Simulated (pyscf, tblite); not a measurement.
# Routes from `[SiH3][O][SiH3]` + `[H]` [doublet]

Candidate steps break at most two bonds and form at most two. Each was searched with GFN2-xTB (tblite) first. Structures and frequencies: ωB97X-D3(BJ)/def2-SVP in PySCF. Energies: ωB97M-D3(BJ)/def2-TZVP, kcal/mol, from the separated reactants, doublet surface; ΔG‡ with ideal gas, 1 atm, RRHO with modes under 100 cm⁻¹ raised to 100, one conformer, R ln 2 for chiral ones without a mode under 150 cm⁻¹.

```
products                           type   ΔE‡     ΔE  ΔG‡ 298 K  ΔG‡ 900 K  ν‡ (cm⁻¹)
-----------------  --------------------  ----  -----  ---------  ---------  ---------
•H₂Si–O–SiH₃ + H₂  hydrogen abstraction   5.0  -10.0        9.8       23.0      1011i
H₃Si–O–SiH₃ + H•     substitution at Si  12.2    0.0       18.6       33.7       485i
SiH₃• + HO–SiH₃       substitution at O  25.3   +8.2       32.4       48.7      1900i
```

Row 3: On the product side the descent ends in an adduct with a Si–Si, O–Si contact, 12.4 kcal/mol over the separated species and 5.8 kcal/mol under the saddle at ωB97X-D3(BJ)/def2-TZVP. 

Candidates for which no direct saddle was found, with how the search ended (this doesn't prove that none exists):
- SiH₄ + O + SiH₃: search ended on a saddle between other species

Plain bond fissions and candidates not yet searched are not listed, and one of them may be faster. Each barrier is that of the saddle found; lower ones may exist.
